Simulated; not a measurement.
# Na + HCl (NaHCl) radical: an exchange reaction of three atoms

Aim: map the energy of Na + HCl (the system Na + ClH), spin multiplicity 2 over two coordinates, and find its wells, ridges and stiffness.

The runs use an electronic-structure code; UKS PBE0-D4/def2-SVPD.

## (1) Reference run: HCl, relaxed

Input file input.yaml:

```yaml
crystal:
  periodic: [false, false, false]
  atoms:
    - { symbol: H, position_ang: [0.0, 0.0, 0.0] }
    - { symbol: Cl, position_ang: [1.33, 0.0, 0.0] }
basis:
  gaussian: { orbitals: def2-SVPD }
hamiltonian:
  xc: pbe0
  dispersion: d4
output:
  forces: true
relax:
  f_tol: 0.003
  max_steps: 120
```

The run is started by

```sh
> dft run input.yaml --threads 1 --pin off --max-ram 2560MiB --backend cpu --events-out ev --progress --plain --runs-dir out
```

The program printed:

```text
Warning: RAYON_NUM_THREADS=1 ignored (pool sized by the plan → 1); use --threads N
The last accepted step is kept in <dir> (removed where the run ends without a failure and the disk answers)
Engine: dft, aarch64-unknown-linux-gnu
Functional definition: PBE0
  parameter a = 0.25
  parameter kappa = 0.804
  parameter beta = 0.06672455060314922
  exchange = (1 - a)*pbe_x(kappa = kappa, mu = beta*pi^2/3) + a*exact_x
  correlation = pbe_c(beta = beta)
347 factors; integrals over basis functions are off by at most 2.0e-4 eV
mean field evaluation 1: about -12530.9437 eV, gradient 9.0e0 eV
mean field evaluation 2: about -12530.9885 eV, gradient 8.6e0 eV
mean field evaluation 4: about -12531.1750 eV, gradient 1.8e-1 eV
mean field evaluation 8: about -12531.1751 eV, gradient 3.8e-5 eV
mean field -12531.17509491 eV, -460.5121908024 hartree, gradient 4.3e-5 eV, S^2 0.000000; 0 other end points of the search recorded, 0 dependent functions left out
the calculation of the forces begins
reference -12531.17512251 eV, -460.5121918166 hartree; 9, 9 occupied and 26, 26 virtual orbitals, 347 factors
relax step   1: F+E_penalty+E_count = -12531.17971135 eV  Δ(F+E_penalty+E_count) = +0.000e0 eV  max|allowed force component| = 1.209e0 eV/Å  Δτ_max = 0.0000 Å  (19 SCF iters, accepted)
these checks for a lower state are left out or cut short: starts, cluster_reference, orbital_swaps, neighbouring_geometries, increment
347 factors; integrals over basis functions are off by at most 1.7e-4 eV
mean field evaluation 16: about -12531.1978 eV, gradient 9.2e-6 eV
mean field -12531.19776506 eV, -460.5130239149 hartree, gradient 9.2e-6 eV, S^2 0.000000; 0 other end points of the search recorded, 0 dependent functions left out
the calculation of the forces begins
reference -12531.19779270 eV, -460.5130249310 hartree; 9, 9 occupied and 26, 26 virtual orbitals, 347 factors
relax step   2: F+E_penalty+E_count = -12531.20236188 eV  Δ(F+E_penalty+E_count) = -2.265e-2 eV  max|allowed force component| = 4.689e-1 eV/Å  Δτ_max = 0.0134 Å  (21 SCF iters, accepted)
these checks for a lower state are left out or cut short: starts, cluster_reference, orbital_swaps, neighbouring_geometries, increment
347 factors; integrals over basis functions are off by at most 1.6e-4 eV
mean field -12531.20135065 eV, -460.5131556829 hartree, gradient 7.4e-6 eV, S^2 0.000000; 0 other end points of the search recorded, 0 dependent functions left out
the calculation of the forces begins
reference -12531.20137832 eV, -460.5131567000 hartree; 9, 9 occupied and 26, 26 virtual orbitals, 347 factors
relax step   3: F+E_penalty+E_count = -12531.20593510 eV  Δ(F+E_penalty+E_count) = -3.573e-3 eV  max|allowed force component| = 3.253e-2 eV/Å  Δτ_max = 0.0081 Å  (21 SCF iters, accepted)
these checks for a lower state are left out or cut short: starts, cluster_reference, orbital_swaps, neighbouring_geometries, increment
347 factors; integrals over basis functions are off by at most 1.6e-4 eV
mean field -12531.20136261 eV, -460.5131561224 hartree, gradient 1.5e-5 eV, S^2 0.000000; 0 other end points of the search recorded, 0 dependent functions left out
the calculation of the forces begins
reference -12531.20139028 eV, -460.5131571394 hartree; 9, 9 occupied and 26, 26 virtual orbitals, 347 factors
relax step   4: F+E_penalty+E_count = -12531.20594819 eV  Δ(F+E_penalty+E_count) = -1.309e-5 eV  max|allowed force component| = 1.441e-2 eV/Å  Δτ_max = 0.0007 Å  (16 SCF iters, accepted)
these checks for a lower state are left out or cut short: starts, cluster_reference, orbital_swaps, neighbouring_geometries, increment
347 factors; integrals over basis functions are off by at most 1.6e-4 eV
mean field evaluation 32: about -12531.2014 eV, gradient 4.0e-6 eV
mean field -12531.20136617 eV, -460.5131562532 hartree, gradient 4.0e-6 eV, S^2 0.000000; 0 other end points of the search recorded, 0 dependent functions left out
the calculation of the forces begins
reference -12531.20139384 eV, -460.5131572702 hartree; 9, 9 occupied and 26, 26 virtual orbitals, 347 factors
relax step   5: F+E_penalty+E_count = -12531.20595140 eV  Δ(F+E_penalty+E_count) = -3.213e-6 eV  max|allowed force component| = 4.484e-7 eV/Å  Δτ_max = 0.0002 Å  (16 SCF iters, accepted)
347 factors; integrals over basis functions are off by at most 1.6e-4 eV
mean field -12531.20136617 eV, -460.5131562532 hartree, gradient 4.0e-6 eV, S^2 0.000000; 1 other end points of the search recorded, 0 dependent functions left out
the calculation of the forces begins
reference -12531.20139384 eV, -460.5131572702 hartree; 9, 9 occupied and 26, 26 virtual orbitals, 347 factors
Total energy: -12531.20597908 eV, -460.5133257746 hartree
Atom 0 at     0.020909     0.000000     0.000000 Å, force     0.000000     0.000000    -0.000000 eV/Å
Atom 1 at     1.309091    -0.000000    -0.000000 Å, force    -0.000000    -0.000000     0.000000 eV/Å
Dipole moment:    -0.244233    -0.000000    -0.000000 e Å
```

Wall time 2.1 s (1 thread of Arm Neoverse V1, shared host); peak memory 0.081 GiB.

Relaxation path:

| step | energy from step 1 (eV) | largest force component (eV/Å) |
| --- | --- | --- |
| 1 | 0.0000 | 1.2087 |
| 2 | -0.0227 | 0.4689 |
| 3 | -0.0262 | 0.0325 |
| 4 | -0.0262 | 0.0144 |
| 5 | -0.0262 | 0.0000 |

The bond:

| bond | before (Å) | after (Å) | change (Å) |
| --- | --- | --- | --- |
| H1–Cl2 | 1.330 | 1.288 | -0.042 |

## (2) Setting up the map

First coordinate, distance Na1–H2: 17 values from 1.576 to 3.976 Å. Second coordinate, distance H2–Cl3: 17 values from 1.064 to 3.464 Å.

Nothing else is relaxed (the angle Na1–H2–Cl3 is fixed at 120 degrees). Energies count from Na far from the relaxed HCl (each part in its own basis). Points are written as (first, second).

Of the runs on the grid, 3 are shown in the steps below; the others differ only in the two coordinates.

## (3) Grid point (1.641 Å, 2.896 Å)

Input file input.yaml:

```yaml
crystal:
  periodic: [false, false, false]
  atoms:
    - { symbol: Na, position_ang: [-1.641, 0.0, 0.0] }
    - { symbol: H, position_ang: [0.0, 0.0, 0.0] }
    - { symbol: Cl, position_ang: [1.448, 2.50801, 0.0] }
magnetization:
  spin_polarized: true
  initial_magnetization: 1
basis:
  gaussian: { orbitals: def2-SVPD }
hamiltonian:
  xc: pbe0
  dispersion: d4
output:
  forces: true
```

The run is started by

```sh
> dft run input.yaml --threads 1 --pin off --max-ram 2560MiB --backend cpu --events-out ev --progress --plain --runs-dir out
```

The program printed:

```text
Warning: RAYON_NUM_THREADS=1 ignored (pool sized by the plan → 1); use --threads N
[... 7 set-up lines as earlier in the session ...]
483 factors; integrals over basis functions are off by at most 5.5e-4 eV
mean field evaluation 1: about -16939.2342 eV, gradient 1.3e1 eV
mean field evaluation 2: about -16936.1034 eV, gradient 2.5e1 eV
mean field evaluation 4: about -16940.6056 eV, gradient 2.0e0 eV
mean field evaluation 8: about -16940.6450 eV, gradient 4.1e-2 eV
mean field evaluation 16: about -16940.6450 eV, gradient 2.3e-4 eV
mean field -16940.64501878 eV, -622.5572216585 hartree, gradient 3.5e-5 eV, S^2 0.764692; 1 other end points of the search recorded, 0 dependent functions left out
the calculation of the forces begins
reference -16940.64505726 eV, -622.5572230728 hartree; 15, 14 occupied and 38, 39 virtual orbitals, 483 factors
Total energy: -16940.66955523 eV, -622.5581233566 hartree
Atom 0 at    -1.641000     0.000000     0.000000 Å, force    -1.849925     0.295996     0.000000 eV/Å
Atom 1 at     0.000000     0.000000     0.000000 Å, force     2.417346     0.351351    -0.000000 eV/Å
Atom 2 at     1.448000     2.508010     0.000000 Å, force    -0.567421    -0.647347     0.000000 eV/Å
Dipole moment:    -2.022196    -1.133461     0.000000 e Å
```

Run time: 2.8 s. Hardware: 1 thread of Arm Neoverse V1, shared host; peak memory 0.12 GiB.

Energy on the map's scale: 45 kcal/mol.

## (4) Point (2.879 Å, 1.336 Å)

Input file input.yaml:

```yaml
crystal:
  periodic: [false, false, false]
  atoms:
    - { symbol: Na, position_ang: [-2.879, 0.0, 0.0] }
    - { symbol: H, position_ang: [0.0, 0.0, 0.0] }
    - { symbol: Cl, position_ang: [0.668, 1.15701, 0.0] }
magnetization:
  spin_polarized: true
  initial_magnetization: 1
basis:
  gaussian: { orbitals: def2-SVPD }
hamiltonian:
  xc: pbe0
  dispersion: d4
output:
  forces: true
```

The run is started by

```sh
> dft run input.yaml --threads 1 --pin off --max-ram 2560MiB --backend cpu --events-out ev --progress --plain --runs-dir out
```

The program printed:

```text
Warning: RAYON_NUM_THREADS=1 ignored (pool sized by the plan → 1); use --threads N
[... 7 set-up lines as earlier in the session ...]
485 factors; integrals over basis functions are off by at most 1.1e-3 eV
mean field evaluation 1: about -16942.0029 eV, gradient 7.7e0 eV
mean field evaluation 2: about -16942.2342 eV, gradient 8.3e0 eV
mean field evaluation 4: about -16942.6016 eV, gradient 3.8e-1 eV
mean field evaluation 8: about -16942.6090 eV, gradient 1.5e-2 eV
mean field evaluation 16: about -16942.6090 eV, gradient 1.2e-5 eV
mean field -16942.60896607 eV, -622.6293953903 hartree, gradient 1.2e-5 eV, S^2 0.750099; 0 other end points of the search recorded, 0 dependent functions left out
the calculation of the forces begins
reference -16942.60900020 eV, -622.6293966445 hartree; 15, 14 occupied and 38, 39 virtual orbitals, 485 factors
Total energy: -16942.66814630 eV, -622.6315702235 hartree
Atom 0 at    -2.879000     0.000000     0.000000 Å, force    -0.001887    -0.015574     0.000000 eV/Å
Atom 1 at     0.000000     0.000000     0.000000 Å, force     0.334773     0.659274     0.000000 eV/Å
Atom 2 at     0.668000     1.157010     0.000000 Å, force    -0.332887    -0.643700    -0.000000 eV/Å
Dipole moment:    -0.382537    -0.023403    -0.000000 e Å
```

Wall time 2.5 s (1 thread of Arm Neoverse V1, shared host); peak memory 0.12 GiB.

That is −1.5 kcal/mol from the zero.

## (5) The run at (1.848 Å, 2.200 Å)

Input file input.yaml:

```yaml
crystal:
  periodic: [false, false, false]
  atoms:
    - { symbol: Na, position_ang: [-1.848, 0.0, 0.0] }
    - { symbol: H, position_ang: [0.0, 0.0, 0.0] }
    - { symbol: Cl, position_ang: [1.1, 1.905256, 0.0] }
magnetization:
  spin_polarized: true
  initial_magnetization: 1
basis:
  gaussian: { orbitals: def2-SVPD }
hamiltonian:
  xc: pbe0
  dispersion: d4
output:
  forces: true
```

The run is started by

```sh
> dft run input.yaml --threads 1 --pin off --max-ram 2560MiB --backend cpu --events-out ev --progress --plain --runs-dir out
```

The program printed:

```text
Warning: RAYON_NUM_THREADS=1 ignored (pool sized by the plan → 1); use --threads N
[... 7 set-up lines as earlier in the session ...]
483 factors; integrals over basis functions are off by at most 5.5e-4 eV
mean field evaluation 1: about -16940.5892 eV, gradient 1.1e1 eV
mean field evaluation 2: about -16939.8120 eV, gradient 1.7e1 eV
mean field evaluation 4: about -16941.5591 eV, gradient 6.9e-1 eV
mean field evaluation 8: about -16941.5674 eV, gradient 2.3e-2 eV
mean field evaluation 16: about -16941.5674 eV, gradient 3.4e-5 eV
mean field -16941.56744378 eV, -622.5911201521 hartree, gradient 3.4e-5 eV, S^2 0.756988; 0 other end points of the search recorded, 0 dependent functions left out
the calculation of the forces begins
reference -16941.56748181 eV, -622.5911215498 hartree; 15, 14 occupied and 38, 39 virtual orbitals, 483 factors
Total energy: -16941.59325314 eV, -622.5920686284 hartree
Atom 0 at    -1.848000     0.000000     0.000000 Å, force    -0.311568     0.328273     0.000000 eV/Å
Atom 1 at     0.000000     0.000000     0.000000 Å, force     1.116932     0.515165     0.000000 eV/Å
Atom 2 at     1.100000     1.905256     0.000000 Å, force    -0.805364    -0.843438     0.000000 eV/Å
Dipole moment:    -2.053410    -0.952367     0.000000 e Å
```

Run time: 2.5 s. Hardware: 1 thread of Arm Neoverse V1, shared host; peak memory 0.12 GiB.

On the map this point reads 23 kcal/mol.

## (6) All points together

289 points were computed. Energies in kcal/mol, from Na far from the relaxed HCl (each part in its own basis); the table lists every other line.

```tsv
distance H2–Cl3 (Å) ↓, distance Na1–H2 (Å) →	1.576	1.737	1.972	2.247	2.551	2.879	3.227	3.594	3.976
3.464	57	50	48	50	56	62	68	73	76
3.082	51	45	43	45	51	58	64	70	74
2.715	44	38	36	39	44	51	59	65	70
2.367	35	29	27	30	36	43	51	57	62
2.039	27	21	19	22	27	33	40	45	49
1.735	22	15	12	13	15	20	24	27	30
1.460	20	11	5	3	3	3	4	5	6
1.225	28	17	9	5	2	1	0	0	1
1.064	60	48	39	34	31	29	28	28	28
```

The largest force on an atom (eV/Å) at each point:

| distance H2–Cl3 (Å) ↓, distance Na1–H2 (Å) → | 1.576 | 1.737 | 1.972 | 2.247 | 2.551 | 2.879 | 3.227 | 3.594 | 3.976 |
| --- | --- | --- | --- | --- | --- | --- | --- | --- | --- |
| 3.464 | 3.0 | 1.4 | 0.5 | 0.6 | 0.9 | 0.8 | 0.7 | 0.5 | 0.3 |
| 3.082 | 3.1 | 1.5 | 0.7 | 0.7 | 0.9 | 0.9 | 0.8 | 0.6 | 0.4 |
| 2.715 | 3.2 | 1.7 | 1.0 | 0.9 | 1.0 | 1.0 | 0.9 | 0.7 | 0.7 |
| 2.367 | 3.3 | 1.8 | 1.1 | 1.1 | 1.2 | 1.2 | 1.2 | 1.3 | 1.3 |
| 2.039 | 3.3 | 1.8 | 1.1 | 1.2 | 1.4 | 1.6 | 1.8 | 2.0 | 2.2 |
| 1.735 | 3.2 | 1.8 | 1.0 | 1.4 | 1.8 | 2.3 | 2.7 | 3.1 | 3.4 |
| 1.460 | 3.1 | 1.8 | 1.2 | 1.4 | 1.9 | 2.4 | 2.8 | 3.1 | 3.3 |
| 1.225 | 4.2 | 3.8 | 3.5 | 3.2 | 3.0 | 2.8 | 2.6 | 2.6 | 2.5 |
| 1.064 | 15.1 | 14.6 | 14.3 | 14.1 | 14.1 | 13.9 | 13.9 | 13.9 | 13.8 |

## (7) What came out

| quantity | value |
| --- | --- |
| lowest point | (2.879 Å, 1.336 Å), −1.5 kcal/mol |
| highest computed point | (3.976 Å, 3.464 Å), 78 kcal/mol above the lowest |
| largest force on an atom (eV/Å) | 0.3 at (3.976 Å, 3.464 Å) to 15.1 at (1.576 Å, 1.064 Å); 0.7 at the lowest point |
| time for the whole task | 23 min on 1 thread, shared host |

In words: The lowest computed point is at (2.879 Å, 1.336 Å), −1.5 kcal/mol from Na far from the relaxed HCl (each part in its own basis). The highest computed point, (3.976 Å, 3.464 Å), lies 78 kcal/mol above the lowest.
